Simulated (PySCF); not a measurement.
# One shape, several levels: C2H3FO (acetyl fluoride)

We compute a comparison of 6 runs (BHLYP/aug-cc-pVDZ, BLYP/aug-cc-pVDZ, CAM-B3LYP/aug-cc-pVDZ, M06-L/aug-cc-pVDZ, PBE0/aug-cc-pVDZ, CCSD(T)/aug-cc-pVDZ) of C2H3FO (acetyl fluoride). The job is set up through a Python script.

The results are computed with PySCF 2.14.0.

2 further runs of the same task are left out: 2 set aside as unsound or not needed. Runs told in other sessions of the task aren't counted.

**1. The molecule**

C2H3FO has 7 atoms, charge 0, and is taken as a singlet. SMILES: `CC(=O)F`. The C1–H6 distance was set to 1.415 Å, away from the relaxed value.

Bond lengths: C1–C2 1.485 Å, C2–O3 1.178 Å, C2–F4 1.369 Å, C1–H5 1.085 Å, C1–H7 1.089 Å. Angles: C1–C2–O3 130.8°, C1–C2–F4 110.2°, O3–C2–F4 119.0°, C2–C1–H5 110.1°, C2–C1–H7 109.1°, H5–C1–H7 110.2°. A long bond or contact: C1–H6 1.415 Å.

**2. The energy at BHLYP/aug-cc-pVDZ (run 1)**

start.xyz reads:

```xyz
7

C      0.277665     0.249249     0.532259
C     -0.906275     0.200759    -0.362371
O     -2.053385     0.098119    -0.116141
F     -0.514525     0.301989    -1.670061
H     -0.030605     0.124639     1.565479
H      1.186800    -0.769790     0.161010
H      0.781425     1.206109     0.403889
```

run.py reads:

```python
from pyscf import gto, dft

mol = gto.Mole()
mol.atom = 'start.xyz'
mol.max_memory = 1860
mol.verbose = 3
mol.basis = 'aug-cc-pvdz'
mol.build()

mf = dft.RKS(mol)
mf.xc = 'bhandhlyp'
mf.conv_tol = 1e-10
mf.grids.level = 5
mf.kernel()
if not mf.converged:
    mf = mf.newton().run(mf.mo_coeff, mf.mo_occ)

e_tot = mf.e_tot
print('Final energy', e_tot)
```

Command:

```console
$ OMP_NUM_THREADS=1 python run.py
```

What it wrote:

```text
converged SCF energy = -252.966923537004
Final energy -252.9669235370037
```

Wall time 27 s (1 thread of Arm Neoverse V1, shared host); peak memory 0.65 GiB.

**3. A single-point energy at BLYP/aug-cc-pVDZ (run 2)**

calc.py reads:

```python
from pyscf import gto, dft

molecule = gto.M(
    atom='''
C      0.524711     0.471012     1.005824
C     -1.712612     0.379380    -0.684782
O     -3.880335     0.185418    -0.219475
F     -0.972311     0.570677    -3.155958
H     -0.057835     0.235534     2.958327
H      2.242727    -1.454692     0.304265
H      1.476679     2.279216     0.763240
''',
    basis='aug-cc-pvdz',
    charge=0,
    verbose=3,
    max_memory=1860,
    unit='bohr',
    spin=0,
)

mf = dft.RKS(molecule, xc='blyp')
mf.grids.level = 5
mf.conv_tol = 1e-10
mf.kernel()
if not mf.converged:
    mf = mf.newton().run(mf.mo_coeff, mf.mo_occ)

e_final = mf.e_tot
print('Final energy', e_final)
```

Command:

```console
$ OMP_NUM_THREADS=1 python calc.py
```

What it wrote:

```text
converged SCF energy = -253.045707533094
Final energy -253.04570753309446
```

Run time: 26 s. Hardware: 1 thread of Arm Neoverse V1, shared host; peak memory 0.64 GiB.

Runs 3 to 5 aren't shown in full; the table further down has their settings and results.

**4. A single-point energy at CCSD(T)/aug-cc-pVDZ (run 6)**

input.py reads:

```python
from pyscf import gto, cc

mol = gto.M(
    atom=[
    ('C', (0.277665, 0.249249, 0.532259)),
    ('C', (-0.906275, 0.200759, -0.362371)),
    ('O', (-2.053385, 0.098119, -0.116141)),
    ('F', (-0.514525, 0.301989, -1.670061)),
    ('H', (-0.030605, 0.124639, 1.565479)),
    ('H', (1.186800, -0.769790, 0.161010)),
    ('H', (0.781425, 1.206109, 0.403889)),
],
    basis='aug-cc-pvdz',
    verbose=4,
    spin=0,
    max_memory=1860,
)

hf = mol.RHF()
hf.conv_tol = 1e-10
hf.kernel()
if not hf.converged:
    hf = hf.newton().run(hf.mo_coeff, hf.mo_occ)

mycc = cc.CCSD(hf, frozen=4)
mycc.kernel()
e_t = mycc.ccsd_t()
energy = mycc.e_tot + e_t
print(f'total energy: {energy:.8f} hartree')
```

Command:

```console
$ OMP_NUM_THREADS=1 python input.py
```

What it wrote:

```text
PySCF version 2.14.0

[... 65 lines left out ...]
converged SCF energy = -251.791458541587
[... 12 lines left out ...]
Init t2, MP2 energy = -252.471209796023  E_corr(MP2) -0.679751254436093
[... 12 lines left out ...]
CCSD converged
[... 2 lines left out ...]
total energy: -252.51744106 hartree
```

It took 2.4 min on 1 thread of Arm Neoverse V1, shared host; peak memory 1.8 GiB.

**5. All runs side by side**

```csv
run,level,integration grid,frozen core orbitals,energy (Eh),dipole moment (D) of the reference,HOMO energy (eV),LUMO energy (eV),wall time
1,BHLYP/aug-cc-pVDZ,5,–,-252.966924,3.15,-10.74,-0.31,27 s
2,BLYP/aug-cc-pVDZ,5,–,-253.045708,2.88,-7.32,-2.07,26 s
3,CAM-B3LYP/aug-cc-pVDZ,5,–,-253.003568,3.07,-10.59,-0.21,41 s
4,M06-L/aug-cc-pVDZ,5,–,-253.063413,2.91,-7.70,-1.78,60 s
5,PBE0/aug-cc-pVDZ,5,–,-252.828229,3.01,-9.08,-1.10,26 s
6,CCSD(T)/aug-cc-pVDZ,–,4,-252.517441,3.30,-13.30,0.78,2.4 min
```

**6. Results**

```
                                          quantity          value
                               run 6: total energy  -252.51744 Eh
       run 6: dipole moment (Hartree–Fock density)         3.30 D
        run 6: HOMO energy (Hartree–Fock orbitals)      -13.30 eV
        run 6: LUMO energy (Hartree–Fock orbitals)        0.78 eV
      run 6: HOMO–LUMO gap (Hartree–Fock orbitals)       14.08 eV
run 6: correlation energy (4 core orbitals frozen)     -726.0 mEh
                             run 6: (T) correction     -24.22 mEh
                              run 6: T1 diagnostic          0.016
```

Over runs 1, 2, 3, 4, 5 the dipole moment (its size) runs from 2.88 D (BLYP/aug-cc-pVDZ) to 3.15 D (BHLYP/aug-cc-pVDZ). Over runs 1, 2, 3, 4, 5 the HOMO–LUMO gap runs from 5.25 eV (BLYP/aug-cc-pVDZ) to 10.44 eV (BHLYP/aug-cc-pVDZ). Totals of different functionals can't be ranked against each other. All runs together took 5.4 min, the longest 2.4 min.
